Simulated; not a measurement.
Born–Oppenheimer molecular dynamics of C$_{2}$H$_{5}$NS (9 atoms, charge 0, multiplicity 1). It starts at the highest image of a converged band. Of that band: Neighbouring images differ by up to 1.8 eV, so the band resolves the path poorly. A vibrational analysis at the climbing image gives one clearly imaginary mode, 1749i cm⁻¹: a first-order saddle point.

Level of theory: RKS B3LYP-D4/6-31G.

```json
{"ensemble": "NVE (velocity Verlet)", "time step": "0.5 fs", "steps asked": "200", "starting velocities drawn for": "100 K", "seed": "6658"}
```

First frame:

```xyz
9
Properties=species:S:1:pos:R:3
C -0.130 1.617 -0.069
N -0.256 0.368 -0.418
C 0.527 -0.752 -0.012
S -0.305 -2.390 -0.065
H 0.513 1.915 0.760
H -0.663 2.375 -0.628
H 1.298 -0.625 0.747
H 0.199 -0.269 -1.320
H -1.184 -2.239 1.004
```

How far do the bonds stretch over the last three quarters of this one trajectory? (Pairs bonded in most of those frames.)


```csv
bond,mean (Å),spread (Å),shortest,longest
C1–N2,1.354,0.015,1.32,1.38
C1–H5,1.086,0.021,1.05,1.13
C1–H6,1.082,0.017,1.05,1.11
N2–C3,1.367,0.045,1.29,1.45
N2–H8,1.073,0.063,0.94,1.17
C3–S4,1.821,0.049,1.74,1.91
C3–H7,1.083,0.013,1.05,1.11
S4–H9,1.399,0.012,1.37,1.42
```

Mean temperature of the second half: 1234 K. The conserved energy stayed within 0.5 meV per atom of its start (net change -0.019 meV per atom), so the integration is sound. The system heated up, since it started high on the potential surface and ran downhill. A run of 0.1 ps of so small a system gives no equilibrium averages. The orbitals stay closed-shell, which can raise the energy where a bond breaks towards radicals; this wasn't checked here. Limits of this set-up: no polarisation functions.

Time of the run: 6.2 min on 1 thread of Arm Neoverse V2 (shared host), peak memory 0.22 GiB.
